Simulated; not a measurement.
**C2H3NOS: ladder of methods at one geometry**

Wanted for C2H3NOS: a ladder of methods at one geometry. SMILES: OC1=C(S)N1.

All numbers are computed with an electronic-structure code through its Python package. The levels of theory stand in the script.

### 1 Starting point

Bond lengths: O1–C2 1.432 Å, C2–C3 1.355 Å, C3–S4 1.775 Å, C2–N5 1.365 Å, C3–N5 1.343 Å, O1–H6 0.961 Å, S4–H7 1.343 Å, N5–H8 1.006 Å. Angles: O1–C2–C3 123.7°, O1–C2–N5 123.7°, C3–C2–N5 59.2°, C2–O1–H6 101.3°, C2–C3–S4 121.8°, C2–C3–N5 60.8°, S4–C3–N5 134.8°, C3–S4–H7 95.4°, C2–N5–C3 60.0°, C2–N5–H8 108.2°, C3–N5–H8 106.7°.

The script holds or builds the structure itself.

### 2 The script

methods.py reads:

```python
"""One geometry of C2H3NOS, method by method."""

from pathlib import Path
import argparse

import dft as az
from ase import Atoms
import numpy as np

parser = argparse.ArgumentParser(description="One geometry of C2H3NOS, method by method.")
parser.add_argument("--basis", default="cc-pVDZ", help="basis")
args = parser.parse_args()

atoms = Atoms(["O", "C", "C", "S", "N", "H", "H", "H"], positions=[
    [0.7177, -0.8575, 1.0308],
    [-0.2394, 0.1544, 0.6969],
    [-0.3072, 0.753, -0.5164],
    [1.0132, 0.6296, -1.6966],
    [-1.3069, -0.0558, -0.1275],
    [1.0365, -0.5414, 1.8806],
    [1.2376, -0.6794, -1.4986],
    [-2.0593, 0.54, 0.1751],
])
molecule = az.Crystal.molecule_from_ase(atoms)

base = molecule.calculation().basis(gaussian=args.basis)

print("functional    E (Ha)        dipole (D)   HOMO (eV)  LUMO (eV)")
for name in ["pbe", "pbe0", "hse06", "blyp"]:
    report = base.functional(name).forces().orbitals().run(threads=1, runs_dir="runs").report
    lines = Path(report["orbitals_path"]).read_text().splitlines()
    field_of = lambda key: [line.split("=")[1].strip() for line in lines if line.startswith(key)]
    orbitals = [(27.211386 * float(e), s, float(n)) for e, s, n in zip(field_of("Ene="), field_of("Spin="), field_of("Occup="))]
    homo = max(e for e, _, n in orbitals if n > 0.5)
    lumo = min(e for e, _, n in orbitals if n < 0.5)
    dipole = 4.803205 * np.linalg.norm(report["charge_distribution"]["dipole_moment_e_ang"])
    print(f"{name:10s} {report['free_energy_ev'] / 27.211386246:14.6f} {dipole:9.3f} {homo:11.3f} {lumo:10.3f}")
```

### 3 The input behind the calls

The engine receives this input (first run):

```yaml
crystal:
  periodic: [false, false, false]
  atoms:
    - { symbol: O, position_ang: [0.7177, -0.8575, 1.0308] }
    - { symbol: C, position_ang: [-0.2394, 0.1544, 0.6969] }
    - { symbol: C, position_ang: [-0.3072, 0.753, -0.5164] }
    - { symbol: S, position_ang: [1.0132, 0.6296, -1.6966] }
    - { symbol: "N", position_ang: [-1.3069, -0.0558, -0.1275] }
    - { symbol: H, position_ang: [1.0365, -0.5414, 1.8806] }
    - { symbol: H, position_ang: [1.2376, -0.6794, -1.4986] }
    - { symbol: H, position_ang: [-2.0593, 0.54, 0.1751] }
basis:
  gaussian:
    orbitals: cc-pVDZ
hamiltonian:
  xc: pbe
output:
  orbitals: {}
  forces: true
```

### 4 Running it

The run is started by

```bash
$ python methods.py
```

What it wrote:

```text
functional    E (Ha)        dipole (D)   HOMO (eV)  LUMO (eV)
pbe           -605.590097     2.102      -5.077     -3.554
pbe0          -605.620460     2.135      -6.334     -2.740
hse06         -605.603408     2.134      -5.933     -3.125
blyp          -605.928050     2.050      -4.911     -3.369
```

It took 12 s on 1 thread of Arm Neoverse V2, shared host; peak memory 0.25 GiB.

### 5 Inputs of later runs

The engine's inputs for the other runs:

Run 2, against run 1:

```diff
@@ -16 +16 @@
-  xc: pbe
+  xc: pbe0
```

Run 3, against run 1:

```diff
@@ -16 +16 @@
-  xc: pbe
+  xc: hse06
```

Run 4, against run 1:

```diff
@@ -16 +16 @@
-  xc: pbe
+  xc: blyp
```

Lines on the test bed's own set-up are left out of the output.

A comment line of the script is reworded here; the code is as run.

### 6 The runs side by side

From the records of these 4 runs:

```tsv
run	functional	energy (eV)	SCF cycles	CPU time (s)
1	pbe	-16478.9460	22	2.4
2	pbe0	-16479.7723	20	3.3
3	hse06	-16479.3083	20	3.7
4	blyp	-16488.1422	22	2.4
```

Totals hang on method, basis and potentials, so only like runs compare.

The fields below are those of run 1.

### 7 The molecule's orbitals and density

The fields below are evaluated on a grid from the run's orbitals.

Frontier orbitals at PBE/cc-pVDZ, with the share of their density that lies nearest to each atom:

```tsv
orbital	energy (eV)	lies on
HOMO-1	-5.45	S4 46 %; N5 17 %; C2 13 %
HOMO	-5.08	C2, C3 about 24 % each; N5 24 %; O1 8 %
LUMO	-3.55	C2, C3 about 35 % each; N5 8 %; O1 8 %
```

ELF in a plane through or near 4 of the atoms.

Ten even steps from '0' (0.00) to '9' (0.97):
```
0000000000000000000000000000
0000000000000000000000000000
0000000000000000000000000000
0000000000133200000000000000
0000000003788741000000000000
0000000003899964200000000000
0000000001368888520000000000
0000001112246777300011000000
0000002457766642001332100000
0000001268632663136876310000
0000000015646886555456421000
0000001455555222852525652000
0000018999757656775358874100
0000029999635776468999974100
0000004774101331126898752000
0000000010000000002566410000
0000000000000000000000000000
0000000000000000000000000000
0000000000000000000000000000
0000000000000000000000000000
```
The map spans 9.1 Å across and 9.5 Å up, centred on the molecule. Atoms in the plane (x, y in Å): C2 (-0.7, 0.3), C3 (0.1, -0.8), S4 (1.9, -0.8), H6 (-0.5, 2.1).

On the surface of density 0.002 e/bohr³ the electrostatic potential runs from -1.22 V near N5 to 2.35 V near H6.

### 8 Summary of results

```
                                     quantity    value
                                runs compared        4
HOMO-LUMO gap of the mean field (PBE/cc-pVDZ)  1.52 eV
```

In words: All 4 runs converged (20 to 22 cycles). Notes:
- The geometry is a force-field or estimated start, not a minimum of this method, and the basis set is short of its limit. A lower total doesn't mark the better method: functionals have no common bound, and MP2 and coupled cluster aren't variational.
- Levels such as HOMO and LUMO are orbital energies: with these approximate functionals they aren't the ionisation energy and electron affinity, and their gap isn't the fundamental gap.
- For Al to Cl the sets with a tight d function, cc-pV(X+d)Z, are usual.
- hse06 follows the composition of plane-wave codes, whose totals differ by tens of mHa, up to about 0.1 Ha, from the form usual in Gaussian-basis programs (wpbeh).
